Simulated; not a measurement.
Zinc-blende BeSe, treated with PBE (plane waves, PAW).

A relaxed, unreconstructed slab of the (110) face has 16 atoms, two equal faces of 18.955 Å² each and an energy of -44506.3385 eV. A bulk cell of 4 atoms with the same orientation and in-plane k mesh has -11126.8756 eV. Energies are extrapolated to zero smearing.

Run with plane-wave cutoff 500 eV, 6×8×1 k mesh (along the axes of the cell as run), gaussian smearing 0.02 eV, scalar-relativistic PAW data made under PBE.

Worked out: γ = (E_slab − N E_bulk per atom)/2A = [-44506.3385 − 16 × (-11126.8756/4)]/(2 × 18.955) = 0.0307 eV/Å². With 16.022 J/m² per eV/Å² this is 0.49 J/m², or 0.58 eV per surface cell and face.
